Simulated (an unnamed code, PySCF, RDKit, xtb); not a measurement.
**Which structure has the formula BH2SF?**

Given the formula BH2SF and nothing else, which arrangement of the atoms is the most stable in the gas at 298.15 K, and what are its properties?

Plan: many cheap relaxations first (GFN2-xTB), then density-functional screening, relaxation at PBE0-D3(BJ)/def2-SVP, vibrations and a final energy. The numbers are computed, not measured.

4 further runs of the same task are left out: 4 set aside as unsound or not needed.

### 1 Possible bonding patterns

All bonding patterns within simple valence rules are listed by program: one Lewis structure each, at most two rings and one unusual centre or charged pair. O–O, O–halogen and N–halogen bonds and N–N–N chains are not drawn. That gives 3 candidates.

| label | SMILES | spin |
| --- | --- | --- |
| c316 | FBS | singlet |
| c672 | BSF | singlet |
| c803 | B=[SH]F | singlet |

Candidates are built by distance geometry, with a force field where one applies, in up to four conformers (letters a to d). 10 starts with atoms placed at random are added, to find patterns that the rules miss.

### 2 Cheap relaxation of all starts

All 13 starts are relaxed the same way. One of them, c803a (enumerated, embedded by distance geometry and UFF), in full:

The input, start.xyz:

```xyz
5
c803a
B     -1.807562     0.053697    -0.767648
F     -1.346081     2.219148     0.888403
S     -0.893824     0.777850     0.088198
H     -2.347133     0.032159    -1.078211
H      0.286784     1.130489    -0.608839
```

Started as:

```bash
xtb start.xyz --gfn 2 --opt
```

Log (excerpt; [...] marks lines left out):

```text
* xtb version 6.7.1
[...]
          :  # basis functions                  20          :
[...]
          :  # electrons                        18          :
[...]
          :  Hamiltonian                  GFN2-xTB          :
[...]
          :  net charge                          0          :
          :  unpaired electrons                  0          :
[...]
   *** convergence criteria satisfied after 13 iterations ***
[...]
   *** GEOMETRY OPTIMIZATION CONVERGED AFTER 25 ITERATIONS ***
[...]
   *** convergence criteria satisfied after 3 iterations ***
[...]
         ::                     SUMMARY                     ::
         :::::::::::::::::::::::::::::::::::::::::::::::::::::
         :: total energy             -10.132793964223 Eh    ::
         :: gradient norm              0.000375164931 Eh/a0 ::
         :: HOMO-LUMO gap              1.366928493194 eV    ::
         ::.................................................::
         :: SCC energy               -10.181286483681 Eh    ::
         :: -> isotropic ES            0.071238985099 Eh    ::
         :: -> anisotropic ES         -0.000567373662 Eh    ::
         :: -> anisotropic XC          0.000163063292 Eh    ::
         :: -> dispersion             -0.001839190948 Eh    ::
         :: repulsion energy           0.048492519458 Eh    ::
         :: add. restraining           0.000000000000 Eh    ::
         :: total charge              -0.000000000000 e     ::
         :::::::::::::::::::::::::::::::::::::::::::::::::::::
[...]
         9        2.0000           -0.3674727              -9.9994 (HOMO)
        10                         -0.3172390              -8.6325 (LUMO)
[...]
     #   Z          covCN         q      C6AA      α(0)
     1   5 B        1.848     0.218    37.384    12.878
     2   9 F        0.678    -0.495    14.804     4.542
     3  16 S        2.503     0.080   137.833    19.760
     4   1 H        0.945    -0.021     3.435     2.897
     5   1 H        0.923     0.218     1.012     1.573
[...]
     #   Z sym  total        # sym  WBO       # sym  WBO       # sym  WBO
 ---------------------------------------------------------------------------
     1   5 B    3.093 --     3 S    1.754     4 H    0.985     2 F    0.269
     2   9 F    0.823 --     3 S    0.535     1 B    0.269
     3  16 S    3.149 --     1 B    1.754     5 H    0.850     2 F    0.535
     4   1 H    1.000 --     1 B    0.985
     5   1 H    0.952 --     3 S    0.850
 ---------------------------------------------------------------------------
[...]
molecular dipole:
                 x           y           z       tot (Debye)
 q only:        0.359      -1.685      -1.312
   full:        0.222      -1.378      -1.380       4.988
molecular quadrupole (traceless):
[...]
          | TOTAL ENERGY              -10.132793964223 Eh   |
          | GRADIENT NORM               0.000375164931 Eh/α |
          | HOMO-LUMO GAP               1.366928493194 eV   |
           -------------------------------------------------
[...]
```

### 3 Distinct minima at GFN2-xTB

13 of the 13 relaxations converged; 5 ended on a minimum already found. 8 distinct structures remain:

| label | start | SMILES after | spin | energy (kcal/mol) | note |
| --- | --- | --- | --- | --- | --- |
| c316a | drawn and random | FBS | singlet | 0.0 |  |
| c161 | random | FBS | singlet | 1.4 |  |
| c587 | random and drawn | BSF | singlet | 38.4 |  |
| c423 | random | B=S.F | singlet | 47.2 | fell apart |
| c958 | random | B=S.F | singlet | 50.1 | fell apart |
| c131 | random | [BH2]1[F][S]1 ‡ | singlet | 59.4 |  |
| c803a | drawn | [BH][SH][F] ‡ | singlet | 104.7 | loosely bound |
| c097 | random | [B][SH].[FH] ‡ | singlet | 131.6 | fell apart |

‡ marks the bonded skeleton alone, with all bonds drawn single: no Lewis structure was assigned that passes a check against the bond lengths.

### 4 Single points on the low minima

A choice of the minima (the low ones first, few conformers of a pattern, up to a cap) and the lowest that fell apart get a single point at r2SCAN-D4/def2-SVP on the tight-binding geometry, and one at HF/STO-3G for comparison. The lowest singlets are also tried as triplets at the same geometry (label ending in t). The first, c316a:

The input, input.yaml:

```yaml
crystal:
  periodic: [false, false, false]
  atoms:
    - {symbol: B, position_ang: [-1.479062, 0.536647, -0.691558]}
    - {symbol: F, position_ang: [-2.615613, 1.061018, -0.276066]}
    - {symbol: S, position_ang: [0.029440, 0.952047, 0.139832]}
    - {symbol: H, position_ang: [-1.487042, -0.194992, -1.601422]}
    - {symbol: H, position_ang: [-0.499181, 1.769208, 1.045750]}
basis:
  gaussian: {orbitals: def2-SVP}
scf: {lower_state_search: off}
hamiltonian: {xc: {name: r2SCAN}, dispersion: d4}
```

Started as:

```bash
dft run input.yaml --threads 1 --pin off --max-ram 2610MiB --events-out events.jsonl --progress --plain --runs-dir runs
```

Log (excerpt; [...] marks lines left out):

```text
Warning: RAYON_NUM_THREADS=1 ignored (pool sized by the plan → 1); use --threads N
Functional definition: r2SCAN
  name "r2SCAN"
[...]
623 factors; their error is unknown
[...]
mean field -14254.81670089 eV, -523.8548514958 hartree, gradient 1.8e-6 eV, S^2 0.000000; 0 other end points of the search recorded, 0 dependent functions left out
reference -14254.81670784 eV, -523.8548517512 hartree; 16, 16 occupied and 40, 40 virtual orbitals, 623 factors
Total energy: -14254.83149123 eV, -523.8553950308 hartree
Checks for a lower state left out: stability, starts, cluster_reference, orbital_swaps, neighbouring_geometries, increment
```

It took 2.7 s on 1 thread of Intel Xeon at 2.50GHz (Skylake/Cascade Lake), shared host.

Relative energies in kcal/mol, each column from its lowest structure that stays in one piece:

| label | SMILES | spin | GFN2-xTB | HF/STO-3G | r2SCAN-D4/def2-SVP |
| --- | --- | --- | --- | --- | --- |
| c316a | FBS | singlet | 0.0 | 0.0 | 0.0 |
| c161 | FBS | singlet | 1.4 | 0.4 | 0.3 |
| c423 | B=S.F | singlet | 47.2 | 81.8 | 52.4 |
| c587 | BSF | singlet | 38.4 | 61.2 | 68.4 |
| c131 | [BH2]1[F][S]1 ‡ | singlet | 59.4 | 69.0 | 97.7 |
| c316at | FBS | triplet | – | – | 134.2 |
| c587t | BSF | triplet | – | – | 159.5 |

‡ marks the bonded skeleton alone, with all bonds drawn single: no Lewis structure was assigned that passes a check against the bond lengths.

### 5 Relaxing the best candidates

3 candidates are relaxed at PBE0-D3(BJ)/def2-SVP (chosen among the lowest in one piece). The first, c316a:

Edit input.yaml of step 4 so:

```diff
@@ -10,3 +10,4 @@
   gaussian: {orbitals: def2-SVP}
-scf: {lower_state_search: off}
-hamiltonian: {xc: {name: r2SCAN}, dispersion: d4}
+hamiltonian: {xc: pbe0, dispersion: d3bj}
+scf: {lower_state_search: "off"}
+relax: {f_tol: 0.003}
```

Started as:

```bash
dft run input.yaml --threads 1 --pin off --max-ram 2610MiB --events-out events.jsonl --progress --plain --runs-dir runs
```

Log (excerpt; [...] marks lines left out):

```text
Warning: RAYON_NUM_THREADS=1 ignored (pool sized by the plan → 1); use --threads N
[...]
Functional definition: PBE0
  name "PBE0"
[...]
584 factors; integrals over basis functions are off by at most 2.2e-4 eV
[...]
mean field -14249.81389958 eV, -523.6710019387 hartree, gradient 5.6e-6 eV, S^2 0.000000; 0 other end points of the search recorded, 0 dependent functions left out
[...]
reference -14249.81391822 eV, -523.6710026240 hartree; 16, 16 occupied and 40, 40 virtual orbitals, 584 factors
relax step   1: F+E_penalty+E_count = -14249.87378298 eV  Δ(F+E_penalty+E_count) = +0.000e0 eV  max|allowed force component| = 8.641e-1 eV/Å  Δτ_max = 0.0000 Å  (12 SCF iters, accepted)
[...]
relax step   4: F+E_penalty+E_count = -14249.91037317 eV  Δ(F+E_penalty+E_count) = -3.746e-3 eV  max|allowed force component| = 1.267e-1 eV/Å  Δτ_max = 0.0205 Å  (18 SCF iters, accepted)
[...]
relax step   5: F+E_penalty+E_count = -14249.91063002 eV  Δ(F+E_penalty+E_count) = -2.568e-4 eV  max|allowed force component| = 2.446e-3 eV/Å  Δτ_max = 0.0021 Å  (13 SCF iters, accepted)
Total energy: -14249.91064876 eV, -523.6745574056 hartree
Atom 0 at    -1.493712     0.545400    -0.683196 Å, force     0.000849    -0.001995     0.000295 eV/Å
Atom 1 at    -2.641064     1.064886    -0.277263 Å, force    -0.001570     0.000920     0.000419 eV/Å
Atom 2 at     0.047879     0.947527     0.137887 Å, force     0.002446    -0.002114    -0.001794 eV/Å
Atom 3 at    -1.475744    -0.212768    -1.620505 Å, force     0.000112     0.001087    -0.000227 eV/Å
Atom 4 at    -0.488816     1.778884     1.059614 Å, force    -0.001839     0.002101     0.001307 eV/Å
Dipole moment:     0.034333     0.073890     0.099030 e Å
Checks for a lower state left out: stability, starts, cluster_reference, orbital_swaps, neighbouring_geometries, increment
```

Run time: 14 s. Hardware: 1 thread of Intel Xeon at 2.50GHz (Skylake/Cascade Lake), shared host.

Energy change by step (eV): 0.0000, -0.0326, -0.0328, -0.0366, -0.0368.

After the run. Bond lengths: B1–F2 1.323 Å, B1–S3 1.792 Å, B1–H4 1.206 Å, S3–H5 1.352 Å. Angles: F2–B1–S3 121.1°, F2–B1–H4 119.9°, S3–B1–H4 119.0°, B1–S3–H5 96.2°.

### 6 Ranking at PBE0-D3(BJ)/def2-SVP

| label | spin | r2SCAN-D4/def2-SVP (kcal/mol) | PBE0-D3(BJ)/def2-SVP, relaxed (kcal/mol) | time |
| --- | --- | --- | --- | --- |
| c316a | singlet | 0.0 | 0.0 | 14 s |
| c161 | singlet | 0.3 | 0.4 | 14 s |
| c587 | singlet | 68.4 | 68.0 | 24 s |

c316a: Bond lengths: B1–F2 1.323 Å, B1–S3 1.792 Å, B1–H4 1.206 Å, S3–H5 1.352 Å. Angles: F2–B1–S3 121.1°, F2–B1–H4 119.9°, S3–B1–H4 119.0°, B1–S3–H5 96.2°.

c161: Bond lengths: B1–F2 1.322 Å, B1–S3 1.796 Å, S3–H4 1.349 Å, B1–H5 1.206 Å. Angles: F2–B1–S3 118.0°, F2–B1–H5 119.4°, S3–B1–H5 122.7°, B1–S3–H4 95.0°.

c587: Bond lengths: B1–S3 1.733 Å, F2–S3 1.636 Å, B1–H4 1.200 Å, B1–H5 1.206 Å. Angles: B1–S3–F2 105.2°, S3–B1–H4 123.2°, S3–B1–H5 111.1°, H4–B1–H5 125.7°.

### 7 Vibrations and thermal terms

The lowest few in one piece go on as finalists. Harmonic vibrations at PBE0-D3(BJ)/def2-SVP test each finalist and give the zero-point energy and the thermal terms. The first, c316a:

The input, input.yaml:

```yaml
crystal:
  periodic: [false, false, false]
  atoms:
    - {symbol: B, position_ang: [-1.493712, 0.545400, -0.683196]}
    - {symbol: F, position_ang: [-2.641064, 1.064886, -0.277263]}
    - {symbol: S, position_ang: [0.047879, 0.947527, 0.137887]}
    - {symbol: H, position_ang: [-1.475744, -0.212768, -1.620505]}
    - {symbol: H, position_ang: [-0.488816, 1.778884, 1.059614]}
basis:
  gaussian: {orbitals: def2-SVP}
total_charge: 0
hamiltonian: {xc: {name: PBE0}, dispersion: d3bj}
scf: {lower_state_search: "off"}
phonons: {}
```

Started as:

```bash
dft run input.yaml --threads 1 --pin off --max-ram 2610MiB --events-out events.jsonl --progress --plain --runs-dir runs
```

Log (excerpt; [...] marks lines left out):

```text
Warning: RAYON_NUM_THREADS=1 ignored (pool sized by the plan → 1); use --threads N
Functional definition: PBE0
  name "PBE0"
[...]
586 factors; integrals over basis functions are off by at most 2.6e-4 eV
[...]
mean field -14249.85092657 eV, -523.6723626555 hartree, gradient 7.9e-7 eV, S^2 0.000000; 0 other end points of the search recorded, 0 dependent functions left out
[...]
reference -14249.85094530 eV, -523.6723633439 hartree; 16, 16 occupied and 40, 40 virtual orbitals, 586 factors
[...]
586 factors; integrals over basis functions are off by at most 2.6e-4 eV
[...]
mean field -14249.85077789 eV, -523.6723571916 hartree, gradient 8.7e-7 eV, S^2 0.000000; 0 other end points of the search recorded, 0 dependent functions left out
[...]
reference -14249.85079662 eV, -523.6723578799 hartree; 16, 16 occupied and 40, 40 virtual orbitals, 586 factors
[...]
reference -14249.85089782 eV, -523.6723615991 hartree; 16, 16 occupied and 40, 40 virtual orbitals, 586 factors
Total energy: -14249.91064975 eV, -523.6745574418 hartree
Atom 0 at    -1.493712     0.545400    -0.683196 Å, force     0.000838    -0.001997     0.000291 eV/Å
Atom 1 at    -2.641064     1.064886    -0.277263 Å, force    -0.001549     0.000913     0.000413 eV/Å
Atom 2 at     0.047879     0.947527     0.137887 Å, force     0.002435    -0.002109    -0.001791 eV/Å
Atom 3 at    -1.475744    -0.212768    -1.620505 Å, force     0.000111     0.001097    -0.000215 eV/Å
Atom 4 at    -0.488816     1.778884     1.059614 Å, force    -0.001835     0.002096     0.001303 eV/Å
Dipole moment:     0.034333     0.073890     0.099030 e Å
Vibrations: 354.31 452.80 713.76 849.07 872.18 1093.45 1348.91 2668.77 2712.46 cm⁻¹, zero-point energy 0.685987 eV
Checks for a lower state left out: stability, starts, cluster_reference, orbital_swaps, neighbouring_geometries, increment
```

Run time: 62 s. Hardware: 1 thread of Intel Xeon at 2.50GHz (Skylake/Cascade Lake), shared host.

### 8 Thermal terms of the finalists

At 298.15 K and 1 atm, ideal gas, rigid rotor and harmonic oscillator:

| label | SMILES | spin | point group | lowest mode (cm⁻¹) | zero-point (kcal/mol) | G − E (kcal/mol) |
| --- | --- | --- | --- | --- | --- | --- |
| c316a | FBS | singlet | Cs | 354 | 15.8 | -0.3 |
| c161 | FBS | singlet | Cs | 355 | 15.9 | -0.3 |
| c587 | BSF | singlet | Cs | 280 | 15.1 | -1.1 |

### 9 Energies at the top level

Single points at CCSD(T)/def2-TZVPP on the refined geometries decide the order.

c316a, CCSD(T)/def2-TZVPP:

Edit input.yaml of step 7 so:

```diff
@@ -9,6 +9,6 @@
 basis:
-  gaussian: {orbitals: def2-SVP}
-total_charge: 0
-hamiltonian: {xc: {name: PBE0}, dispersion: d3bj}
-scf: {lower_state_search: "off"}
-phonons: {}
+  gaussian:
+    orbitals: def2-TZVPP
+correlation:
+  method: ccsd_t
+  frozen_orbitals: {S: 5, B: 1, H: 0, F: 1}
```

Started as:

```bash
dft run input.yaml --threads 1 --pin off --max-ram 2610MiB --events-out events.jsonl --progress --plain --runs-dir runs
```

Log (excerpt; [...] marks lines left out):

```text
Warning: RAYON_NUM_THREADS=1 ignored (pool sized by the plan → 1); use --threads N
Functional definition: HF
  name "HF"
[...]
795 factors; integrals over basis functions are off by at most 8.0e-4 eV
[...]
mean field -14230.69313985 eV, -522.9683269791 hartree, gradient 2.3e-6 eV, S^2 0.000000; 0 other end points of the search recorded, 0 dependent functions left out
7 core orbitals not correlated: weight in the atoms' cores, before any rotation towards them, 1.000 or more for the frozen orbitals, at most 0.000 for the correlated occupied ones
reference -14230.69313985 eV, -522.9683269791 hartree; 9, 9 occupied and 116, 116 virtual orbitals, 795 factors
second order -14.31208015 eV of doubles, -0.00000000 eV of singles
cycle   1  -14.63771621 eV  change   -3.3e-1 eV  update   8.4e-2
[...]
cycle  10  -15.04015944 eV  change    6.3e-6 eV  update   8.8e-6
perturbative correction -0.55120858 eV, -0.0202565417 hartree
Total energy: -14246.28450787 eV, -523.5412991856 hartree
```

Run time: 25 s. Hardware: 1 thread of Intel Xeon at 2.50GHz (Skylake/Cascade Lake), shared host; peak memory 0.66 GiB.

### 10 c161 at CCSD(T)/def2-TZVPP

The input, input.yaml:

```yaml
crystal:
  periodic: [false, false, false]
  atoms:
    - {symbol: B, position_ang: [-0.474701, -0.899524, 0.053512]}
    - {symbol: F, position_ang: [-1.491619, -1.102706, -0.765987]}
    - {symbol: S, position_ang: [0.481971, 0.607356, -0.148925]}
    - {symbol: H, position_ang: [1.335448, 0.342045, 0.861557]}
    - {symbol: H, position_ang: [-0.223909, -1.721051, 0.900505]}
basis:
  gaussian: {orbitals: def2-TZVPP}
correlation: {method: ccsd_t, frozen_orbitals: {S: 5, B: 1, H: 0, F: 1}}
```

Started as:

```bash
dft run input.yaml --threads 1 --pin off --max-ram 2610MiB --events-out events.jsonl --progress --plain --runs-dir runs
```

Log (excerpt; [...] marks lines left out):

```text
Warning: RAYON_NUM_THREADS=1 ignored (pool sized by the plan → 1); use --threads N
Functional definition: HF
  name "HF"
[...]
795 factors; integrals over basis functions are off by at most 6.4e-4 eV
[...]
mean field -14230.69051518 eV, -522.9682305242 hartree, gradient 2.3e-6 eV, S^2 0.000000; 0 other end points of the search recorded, 0 dependent functions left out
7 core orbitals not correlated: weight in the atoms' cores, before any rotation towards them, 1.000 or more for the frozen orbitals, at most 0.000 for the correlated occupied ones
reference -14230.69051518 eV, -522.9682305242 hartree; 9, 9 occupied and 116, 116 virtual orbitals, 795 factors
second order -14.30968679 eV of doubles, -0.00000000 eV of singles
cycle   1  -14.63658342 eV  change   -3.3e-1 eV  update   8.4e-2
[...]
cycle  10  -15.03808672 eV  change    2.9e-6 eV  update   1.0e-5
perturbative correction -0.55057177 eV, -0.0202331392 hartree
Total energy: -14246.27917366 eV, -523.5411031572 hartree
```

Run time: 24 s. Hardware: 1 thread of Intel Xeon at 2.50GHz (Skylake/Cascade Lake), shared host; peak memory 0.66 GiB.

### 11 Putting it together

Energies in kcal/mol from c316a; G adds the thermal terms to the CCSD(T)/def2-TZVPP energy. The columns left of the relaxed level are at the tight-binding geometries.

| label | SMILES | spin | GFN2-xTB | HF/STO-3G | r2SCAN-D4/def2-SVP | PBE0-D3(BJ)/def2-SVP | HF/def2-TZVPP | MP2/def2-TZVPP | CCSD(T)/def2-TZVPP | G | share at equilibrium | T1 |
| --- | --- | --- | --- | --- | --- | --- | --- | --- | --- | --- | --- | --- |
| c316a | FBS | singlet | 0.0 | 0.0 | 0.0 | 0.0 | 0.0 | 0.0 | 0.0 | 0.0 | 57.7 % | 0.014 |
| c161 | FBS | singlet | 1.4 | 0.4 | 0.3 | 0.4 | 0.1 | 0.1 | 0.1 | 0.2 | 42.3 % | 0.014 |
| c587 | BSF | singlet | 38.4 | 61.2 | 68.4 | 68.0 | 65.8 | 65.8 | 63.3 | 62.5 | < 0.1 % | 0.018 |

Lowest found: c316a, `FBS`, a singlet of point group Cs. Bond lengths: B1–F2 1.323 Å, B1–S3 1.792 Å, B1–H4 1.206 Å, S3–H5 1.352 Å. Angles: F2–B1–S3 121.1°, F2–B1–H4 119.9°, S3–B1–H4 119.0°, B1–S3–H5 96.2°.

```xyz
5

B    -1.4937    0.5454   -0.6832
F    -2.6411    1.0649   -0.2773
S     0.0479    0.9475    0.1379
H    -1.4757   -0.2128   -1.6205
H    -0.4888    1.7789    1.0596
```

### 12 Density, orbitals and dipole (PBE0/def2-TZVPD)

The input, input.yaml:

```yaml
crystal:
  periodic: [false, false, false]
  atoms:
    - {symbol: B, position_ang: [-1.493712, 0.545400, -0.683196]}
    - {symbol: F, position_ang: [-2.641064, 1.064886, -0.277263]}
    - {symbol: S, position_ang: [0.047879, 0.947527, 0.137887]}
    - {symbol: H, position_ang: [-1.475744, -0.212768, -1.620505]}
    - {symbol: H, position_ang: [-0.488816, 1.778884, 1.059614]}
basis:
  gaussian:
    orbitals: def2-TZVPD
hamiltonian:
  xc: {name: PBE0}
output: {forces: true, orbitals: {seedname: orbitals}}
```

Started as:

```bash
dft run input.yaml --threads 1 --pin off --max-ram 2610MiB --events-out events.jsonl --progress --plain --runs-dir runs
```

Log (excerpt; [...] marks lines left out):

```text
Warning: RAYON_NUM_THREADS=1 ignored (pool sized by the plan → 1); use --threads N
Functional definition: PBE0
  name "PBE0"
[...]
779 factors; their error is unknown
[...]
mean field -14257.68350588 eV, -523.9602046361 hartree, gradient 3.4e-5 eV, S^2 0.000000; 0 other end points of the search recorded, 0 dependent functions left out
[...]
reference -14257.68354934 eV, -523.9602062332 hartree; 16, 16 occupied and 125, 125 virtual orbitals, 779 factors
Total energy: -14257.68354934 eV, -523.9602062332 hartree
Atom 0 at    -1.493712     0.545400    -0.683196 Å, force     0.035632    -0.146067    -0.171290 eV/Å
Atom 1 at    -2.641064     1.064886    -0.277263 Å, force    -0.010793    -0.020852    -0.028561 eV/Å
Atom 2 at     0.047879     0.947527     0.137887 Å, force    -0.085799     0.095455     0.101087 eV/Å
Atom 3 at    -1.475744    -0.212768    -1.620505 Å, force    -0.014844     0.180606     0.219527 eV/Å
Atom 4 at    -0.488816     1.778884     1.059614 Å, force     0.075803    -0.109142    -0.120763 eV/Å
Dipole moment:     0.067771     0.044514     0.069501 e Å
```

Run time: 6.9 s. Hardware: 1 thread of Intel Xeon at 2.50GHz (Skylake/Cascade Lake), shared host.

(Part 1 of 2 ends here.)
